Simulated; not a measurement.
A made-up structure of C3H2N, doublet:

```xyz
6
angstrom
C 0.4225 -2.5414 0.7662
C 0.2723 -1.3269 0.3488
N 0.1933 -0.1799 -0.1078
C -0.1872 1.0058 -0.2832
H 0.2906 1.6168 -1.0438
H 0.6132 -3.5822 0.8286
```

It is relaxed with PBE-D4/def2-SVP and then PBE0-D4/def2-TZVP. Atoms count as bonded within 1.22 times the sum of their covalent radii (H–H: 0.88 Å). The end point is not checked to be a true minimum.

(1) Does its bonding change? (A judgement: the text doesn't fix the answer.)

Results:

(1) The calculation gives: No: no bond forms or breaks.

Where it ends: The first stage lowers the energy by 0.24 eV in 12 steps. It ends as C₃H₂N ([CH][C][N][CH]):
C1  (0.426, -2.516, 0.659)
C2  (0.371, -1.395, 0.223)
N3  (0.419, -0.215, -0.350)
C4  (-0.144, 0.873, -0.233)
H5  (0.084, 1.742, -0.860)
H6  (0.449, -3.497, 1.069)
(Å)

Labels in which every atom is bracketed show which atoms are joined, not bond orders.

For scale, one of the runs: PBE0-D4/def2-TZVP relaxation, 136 basis functions, launched by `dft run in.yaml --threads 2 --pin off --events-out ev --progress --plain --max-ram 4352MiB`. The run took about 25 s on 2 CPU threads of an Arm Neoverse V2 (shared host).
